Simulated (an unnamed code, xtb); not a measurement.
Final energies of C6H6 (drawn as C12C3C1C4C2C34), multiplicity 1 in kcal/mol relative to the start "flat, all ring bonds of one length", each level at its own relaxed geometry (xtb for GFN2-xTB, else the unnamed code in def2-TZVP; the unnamed code runs restricted). An optimiser finds the nearest stationary point, so a lower structure may exist.

The structure taken as zero, at PBE0-D3(BJ)/def2-TZVP:

```xyz
12

C     -0.6938    -1.2016     0.0000
C     -0.6938     1.2017     0.0000
C     -1.3876     0.0000     0.0000
C      1.3875     0.0000     0.0000
C      0.6937    -1.2016     0.0000
C      0.6938     1.2016     0.0000
H     -1.2359    -2.1405     0.0000
H     -1.2358     2.1405     0.0000
H     -2.4717     0.0001     0.0000
H      2.4716     0.0000     0.0000
H      1.2358    -2.1405     0.0000
H      1.2358     2.1405     0.0000
```
Charge 0, spin multiplicity 1.

```tsv
start	ends at PBE0-D3(BJ) as	GFN2-xTB	PBE0-D3(BJ)
force-field geometry of the drawing	same bonds (D3h)	70.2	110.0
flat, all ring bonds of one length	c1ccccc1 (D6h)	0.0	0.0
```
